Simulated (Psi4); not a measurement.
# C2H4 (ethylene): PBE0/def2-SVP (sweep point 5)

Aim: the vertical ionisation energy of C2H4 (ethylene) at PBE0/def2-SVP (sweep point 5), from 2 runs. 

The calculation is run with Psi4 1.11.

4 further runs of the same task are left out: 4 set aside as unsound or not needed.

## 1. The molecule

C2H4: 6 atoms, total charge 0, spin state singlet. As SMILES, `C=C`. Geometry: relaxed at GFN2-xTB.

Bond lengths: C1–C2 1.316 Å, C1–H3 1.078 Å, C1–H4 1.078 Å, C2–H5 1.078 Å, C2–H6 1.078 Å. Angles: C1–C2–H5 122.0°, C1–C2–H6 122.0°, C2–C1–H3 122.0°, C2–C1–H4 122.0°, H5–C2–H6 116.0°, H3–C1–H4 116.0°.

## 2. The energy at PBE0/def2-SVP (sweep point 5)

The input, calc.inp:

```
memory 1.6 GB

molecule system {
  0 1
  C     -0.086880    -0.636790    -0.142220
  C      0.086650     0.636720     0.142160
  H      0.031180    -1.409010     0.600400
  H     -0.356240    -0.969850    -1.131230
  H     -0.029250     1.409080    -0.600620
  H      0.354540     0.969850     1.131520
  units angstrom
  symmetry c1
}

set basis def2-SVP
set reference rks
set puream true
set scf_type pk
set dft_radial_points 75
set dft_spherical_points 302

result, w = energy("pbe0", return_wfn=True)
```

Command:

```bash
$ psi4 -i calc.inp -o calc.out -n 1
```

calc.out:

```text
[...]
  Running in c1 symmetry.
[...]
  Nuclear repulsion =   33.665849386684904
[...]
  Multiplicity = 1
[...]
  Nalpha       = 8
  Nbeta        = 8
[...]
    Number of basis functions: 48
[...]
   @RKS iter   1:   -78.25047055721876   -3.20441e-01   1.13663e-02 DIIS/ADIIS
[...]
   @RKS iter   6:   -78.42449441116820   -2.15012e-08   3.99136e-07 DIIS
[...]
    Orbital Energies [Eh]
    ---------------------
    Doubly Occupied:
       1A    -10.230827     2A    -10.229932     3A     -0.778404
       4A     -0.591629     5A     -0.483610     6A     -0.436019
       7A     -0.363587     8A     -0.288859
[...]
  @RKS Final Energy:   -78.42449441116820
   => Energetics <=
    Nuclear Repulsion Energy =             33.6658493866849042
    One-Electron Energy =                -170.7578147299243483
    Two-Electron Energy =                  67.9258356973504505
    DFT Exchange-Correlation Energy =      -9.2583647652791914
    Empirical Dispersion Energy =           0.0000000000000000
    VV10 Nonlocal Energy =                  0.0000000000000000
    Total Energy =                        -78.4244944111681974
[...]
 Multipole Moments:
 ------------------------------------------------------------------------------------
     Multipole            Electronic (a.u.)      Nuclear  (a.u.)        Total (a.u.)
 ------------------------------------------------------------------------------------
 L = 1.  Multiply by 2.5417464519 to convert [e a0] to [Debye]
 Dipole X            :         -0.0003938            0.0005538            0.0001601
 Dipole Y            :         -0.0002089            0.0001686           -0.0000403
 Dipole Z            :         -0.0001776            0.0001525           -0.0000251
 Magnitude           :                                                    0.0001670
[...]
```

Run time: 3.3 s. Hardware: 1 thread of Intel Xeon 6975P-C (Granite Rapids), shared host; peak memory 0.39 GiB.

## 3. The doublet cation

The input, job.in:

```
memory 1.6 GB

molecule geom {
  1 2
  C     -0.086880    -0.636790    -0.142220
  C      0.086650     0.636720     0.142160
  H      0.031180    -1.409010     0.600400
  H     -0.356240    -0.969850    -1.131230
  H     -0.029250     1.409080    -0.600620
  H      0.354540     0.969850     1.131520
  units angstrom
  symmetry c1
}

set {
  reference uks
  puream true
  scf_type pk
  dft_radial_points 75
  dft_spherical_points 302
  maxiter 150
}

e = energy("pbe0/def2-SVP")
print_variables()
```

Command:

```bash
$ psi4 job.in job.out -n 1
```

job.out:

```text
[...]
  Running in c1 symmetry.
[...]
  Nuclear repulsion =   33.665849386684904
[...]
  Multiplicity = 2
[...]
  Nalpha       = 8
  Nbeta        = 7
[...]
    Number of basis functions: 48
[...]
   @UKS iter   1:   -78.00084956561037   -7.08198e-02   5.17884e-03 ADIIS/DIIS
[...]
   @UKS iter   7:   -78.03533830567399   -9.82739e-09   3.08002e-07 DIIS
[...]
   @S^2 Observed:                7.521137961E-01
[...]
    Orbital Energies [Eh]
    ---------------------
    Alpha Occupied:
       1A    -10.589623     2A    -10.588718     3A     -1.141328
       4A     -0.907159     5A     -0.802730     6A     -0.765168
       7A     -0.666828     8A     -0.658414
    Alpha Virtual:
       9A     -0.326399    10A     -0.132096    11A     -0.123528
      12A     -0.095082    13A     -0.015644    14A      0.063900
      15A      0.110474    16A      0.170990    17A      0.191148
      18A      0.192927    19A      0.288027    20A      0.292050
      21A      0.406825    22A      0.422415    23A      0.429123
      24A      0.438039    25A      0.531447    26A      0.789732
[...]
  @UKS Final Energy:   -78.03533830567399
   => Energetics <=
    Nuclear Repulsion Energy =             33.6658493866849042
    One-Electron Energy =                -165.4555872670260328
    Two-Electron Energy =                  62.7944593523351955
    DFT Exchange-Correlation Energy =      -9.0400597776680485
    Empirical Dispersion Energy =           0.0000000000000000
    VV10 Nonlocal Energy =                  0.0000000000000000
    Total Energy =                        -78.0353383056739887
[...]
 Multipole Moments:
 ------------------------------------------------------------------------------------
     Multipole            Electronic (a.u.)      Nuclear  (a.u.)        Total (a.u.)
 ------------------------------------------------------------------------------------
 L = 1.  Multiply by 2.5417464519 to convert [e a0] to [Debye]
 Dipole X            :         -0.0004508            0.0005538            0.0001030
 Dipole Y            :         -0.0001117            0.0001686            0.0000569
 Dipole Z            :         -0.0001211            0.0001525            0.0000314
 Magnitude           :                                                    0.0001218
[...]
```

Wall time 3.6 s (1 thread of Intel Xeon 6975P-C (Granite Rapids), shared host); peak memory 0.39 GiB.

## 4. Results

Level: PBE0/def2-SVP (sweep point 5).

| quantity | value |
| --- | --- |
| singlet C2H4: total energy | -78.42449 Eh |
| singlet C2H4: dipole moment | 0.00 D |
| singlet C2H4: HOMO energy | -7.86 eV |
| singlet C2H4: LUMO energy | 0.46 eV |
| singlet C2H4: HOMO–LUMO gap | 8.32 eV |
| doublet cation: total energy | -78.03534 Eh |
| doublet cation: HOMO energy (highest over α and β) | -17.92 eV |
| doublet cation: LUMO energy (lowest over α and β) | -13.25 eV |
| doublet cation: ⟨S²⟩ | 0.752 |
| vertical ionisation energy (to the doublet cation) | 10.589 eV |

Removing an electron at fixed nuclei costs 10.59 eV (1022 kJ/mol). The negative HOMO energy of the first species, 7.86 eV, lies 2.73 eV below that difference.
